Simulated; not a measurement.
# HNGe⁺, doublet in cc-pVDZ: errors against UCCSDTQ

Geometry: that of the HNGe, triplet, kept fixed.

```xyz
3

Ge    0.0000    0.0143    0.3293
N     0.0000   -0.1264   -1.5555
H     0.0000    0.7301   -2.1167
```

Basis cc-pVDZ. Only valence electrons are correlated (noble-gas cores and the filled d shells of p-block atoms frozen), which leaves 9 electrons in 31 orbitals. Prefix R: restricted or restricted open-shell reference; prefix U: unrestricted. Active spaces: valence = (9e, 9o) chosen from the atoms' valence shells. No spin–orbit coupling is included, and no scalar relativity.

Full CI isn't at hand for all of this; UCCSDTQ serves as the reference, and is uncertain by about the last step of the cluster series. The frozen core follows each run's orbitals, which can shift R against U totals by a few meV for light atoms and by up to 0.1 eV past Ca.

```
UHF ⟨S²⟩                          : 0.781
T1 diagnostic (RCCSD)             : 0.0342
largest doubles amplitude (RCCSD) : 0.065
T1 diagnostic (UCCSD)             : 0.0316
```

Task: From what is known of these methods and the diagnostics, rank them by the size of their error in total energy against UCCSDTQ in cc-pVDZ, smallest first (an estimate: the text doesn't fix the numbers).
A. UHF
B. UCCSD(T)
C. UCCSDT(Q)
D. UMP2
E. UCCSD

Result: C (4 meV), B (54 meV), E (251 meV), D (1025 meV), A (6157 meV).

All errors are against UCCSDTQ in cc-pVDZ. Below it: UCCSDT(Q). Within each family the higher level lies nearer, as is usual though not guaranteed.

Natural occupations of CASSCF (valence space) about the gap: 1.994 1.980 1.968 1.953 0.988 0.046 0.028 0.022 0.021; effectively unpaired electrons, Σ n²(2−n)², 1.03.

Cost: 97 timed runs behind this (inputs of 3 atoms) needed 0.79 s to 3.1 min of wall time each (median 6 s), on 1 to 2 threads of AMD EPYC 7R13, plus one NVIDIA H100 GPU for 10 of the runs. For example: CCSD(T)/cc-pVDZ (10 runs), 1.2 to 19 s each on one thread; CCSDT(Q)/cc-pVDZ (10 runs), 4 to 55 s each on one thread; CCSDTQ/cc-pVDZ (10 runs), 13 s to 3.1 min each on one NVIDIA H100 GPU, with 2 threads. Each time covers all that its run computed. The hosts and some GPUs were shared with other jobs. The program was a development build.
